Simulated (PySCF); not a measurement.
A molecule has these computed properties:

```
Item                                                                                            Result
-------------------------------------------------------------------------------------------  ---------
highest occupied level (PBE/def2-TZVPD, PySCF; gas phase, geometry B3LYP-D3(BJ)/def2-TZVP)   -14.61 eV
orbital gap (ωB97X/def2-TZVPD, PySCF; gas phase, geometry PBE-D3(BJ)/def2-TZVP)               13.63 eV
orbital gap (PBE0/def2-TZVPD, PySCF; gas phase, geometry B3LYP-D3(BJ)/def2-TZVP)               8.88 eV
orbital gap (PBE/def2-TZVPD, PySCF; gas phase, geometry B3LYP-D3(BJ)/def2-TZVP)                6.27 eV
highest occupied level (PBE0/def2-TZVPD, PySCF; gas phase, geometry B3LYP-D3(BJ)/def2-TZVP)  -16.08 eV
highest occupied level (ωB97X/def2-TZVPD, PySCF; gas phase, geometry PBE-D3(BJ)/def2-TZVP)   -18.46 eV
```

Question: Identify it.
A. CH6N+ (SMILES C[NH3+])
B. HClMgO (SMILES [OH][Mg][Cl])
C. CH4NO+ (SMILES NC=[OH+])
D. C2H5NO (SMILES CC(N)=O)

Answer: C, CH4NO+ (SMILES NC=[OH+]). The others differ: CH6N+ (SMILES C[NH3+]) has orbital gap 9.46 eV (PBE/def2-TZVPD, PySCF; gas phase, geometry ωB97X-D3(BJ)/def2-TZVP) and orbital gap 11.87 eV (PBE0/def2-TZVPD, PySCF; gas phase, geometry PBE0-D3(BJ)/def2-TZVP); HClMgO (SMILES [OH][Mg][Cl]) has highest occupied level -8.31 eV (PBE0/def2-TZVPD, PySCF; gas phase, geometry PBE-D3(BJ)/def2-TZVP) and orbital gap 6.76 eV (PBE0/def2-TZVPD, PySCF; gas phase, geometry PBE-D3(BJ)/def2-TZVP); C2H5NO (SMILES CC(N)=O) has highest occupied level -5.78 eV (PBE/def2-TZVPD, PySCF; gas phase, geometry PBE-D3(BJ)/def2-SVP) and highest occupied level -7.41 eV (PBE0/def2-TZVPD, PySCF; gas phase, geometry PBE-D3(BJ)/def2-SVP).
